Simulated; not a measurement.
Candidate structures of GaSb, relaxed level by level: GaSb (Immm, No. 71, 2 atoms in the cell; start mp-684664; a measured phase of this formula has another space group); GaSb (model structure, P6₂22, No. 180, 6 atoms in the cell); GaSb (model structure, P6₃/mmc, No. 194, 4 atoms in the cell); GaSb (model structure, started from the BN type, Pm-3n, No. 223, 12 atoms in the cell); GaSb (model structure, started from the CsCl type, Pm-3m, No. 221, 2 atoms in the cell); GaSb (model structure, started from the rocksalt type, Fm-3m, No. 225, 2 atoms in the cell); zinc-blende GaSb. Levels: r²SCAN (plane waves, PAW), r²SCAN+rVV10 (PAW).

Problem. Rank the structures in energy at 0 K, level by level.

Solution. Lowest: r²SCAN, zinc-blende GaSb; r²SCAN+rVV10, zinc-blende GaSb. Energies above the lowest of these candidates, meV/atom:

| structure | r²SCAN | r²SCAN+rVV10 |
|---|---|---|
| zinc-blende GaSb | 0 | 0 |
| GaSb (model structure, P6₂22, No. 180, 6 atoms in the cell) | 170 | 148 |
| GaSb (model structure, started from the BN type, Pm-3n, No. 223, 12 atoms in the cell) | 195 | 231 |
| GaSb (model structure, started from the rocksalt type, Fm-3m, No. 225, 2 atoms in the cell) | 294 | 253 |
| GaSb (Immm, No. 71, 2 atoms in the cell; start mp-684664; a measured phase of this formula has another space group) | 315 | 270 |
| GaSb (model structure, P6₃/mmc, No. 194, 4 atoms in the cell) | 326 | 286 |
| GaSb (model structure, started from the CsCl type, Pm-3m, No. 221, 2 atoms in the cell) | 506 | 456 |

All these levels agree on the lowest structure.

Zinc-blende is the phase that GaSb takes at ambient pressure; its cell here was built from the prototype.

Static-lattice energies; unlike cells have unlike k meshes, which leaves some meV/atom of uncertainty, and other structures than these can lie lower.

Note: the relaxation could not lower the start's symmetry, so the cell can be a saddle point above a distorted one.

A model structure was made by putting elements into a prototype or built by hand; it is no filed structure, need not be a known phase, and can be a saddle point held by its symmetry.

A start named mp-… is a Materials Project structure, which need not be a measured phase.
